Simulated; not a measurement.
Job for the program: R-r2SCAN/def2-TZVPPD on PH3 (SMILES P). Files ending in .json are basis or fitting sets from the Basis Set Exchange.

Input:
```yaml
crystal:
  periodic: [false, false, false]
  atoms:
    - {symbol: P, position_ang: [-0.49586256, -0.55325308, 0.41387255]}
    - {symbol: H, position_ang: [-1.84810845, -0.66957907, 0.01012929]}
    - {symbol: H, position_ang: [-0.16150490, 0.39960014, -0.57888956]}
    - {symbol: H, position_ang: [-0.05445446, -1.66632094, -0.34205956]}
basis:
  gaussian:
    orbitals: def2-TZVPPD.json
hamiltonian:
  xc: {name: r2SCAN}
scf: {lower_state_search: off}
```

Output:

```
Functional definition: r2SCAN
[...]
these checks for a lower state are left out or cut short: stability, starts, cluster_reference, orbital_swaps, neighbouring_geometries, increment
integrals: 0.02 GiB planned
493 factors; their error is unknown
mean field: 0.21 GiB planned
mean field evaluation 1: about -9336.1615 eV, gradient 1.4e1 eV
mean field evaluation 2: about -9336.4706 eV, gradient 1.2e1 eV
mean field evaluation 4: about -9336.8084 eV, gradient 4.3e-1 eV
mean field evaluation 8: about -9336.7882 eV, gradient 5.5e-3 eV
mean field -9336.78820936 eV, -343.1206379915 hartree, gradient 6.9e-6 eV, S^2 0.000000; 0 other end points of the search recorded, 0 dependent functions left out
reference -9336.78821767 eV, -343.1206382971 hartree; 9, 9 occupied and 90, 90 virtual orbitals, 493 factors
Total energy: -9336.78821767 eV, -343.1206382971 hartree
Checks for a lower state left out: stability, starts, cluster_reference, orbital_swaps, neighbouring_geometries, increment
```

Self-consistency was reached.

Cost: very roughly 0.6 core-seconds.
